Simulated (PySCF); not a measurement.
Level of theory: B3LYP-D3(BJ)/def2-TZVP // PBE0-D3(BJ)/def2-SVP in PySCF 2.14.0. All species are isolated molecules in the gas phase. B3LYP has the VWN-RPA correlation part, as in Gaussian. Delta-SCF ions had no search for a lower state. 

Reference species (SMILES): `N` (neutral, multiplicity 1).

```yaml
vertical ionisation energy (Delta-SCF): 11.02 eV
dipole_moment: 1.78 D
HOMO: -7.44 eV
```

Changed species: `c1ccncc1` (free base pyridine; the reference has free base NH3).

Task: Give the shifts of the vertical ionisation energy (Delta-SCF), dipole moment and HOMO.

Result: the vertical ionisation energy (Delta-SCF) falls by 1.52 eV, to 9.50 eV; the dipole moment goes up by 0.44 D, to 2.22 D; the HOMO increases by 0.29 eV, to -7.15 eV.
